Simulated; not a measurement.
Results of PBEsol (plane waves, PAW) for hcp Ru.

A perfect cell of 2 atoms has -11633.0143 eV. A cell of 36 sites with one atom taken out, atoms relaxed at the host's volume, has -203574.6915 eV. Energies are extrapolated to zero smearing.

Defect cell: Settings: plane-wave cutoff 500 eV, 5×5×5 k mesh, Fermi–Dirac smearing 0.1 eV, cell of 36 sites, scalar-relativistic PAW data made under PBE.

Perfect cell: Run with plane-wave cutoff 500 eV, 15×15×10 k mesh (along the axes of the cell as run), Fermi–Dirac smearing 0.1 eV, scalar-relativistic PAW data made under PBE.

Q: Work out the vacancy formation energy, and the share of vacant sites at 2050 K if the formation entropy is left out.

A: E_f = E(35) − 35 × E_bulk per atom = -203574.6915 − 35 × (-11633.0143/2) = 3.06 eV. With k_B T = 0.17665 eV, exp(−3.06/0.17665) = 3e-08.

The cell is finite, so the vacancy feels its images.

Note: energies are extrapolated to zero smearing, and mesh and cell size move such values by some hundredths of an eV or more.
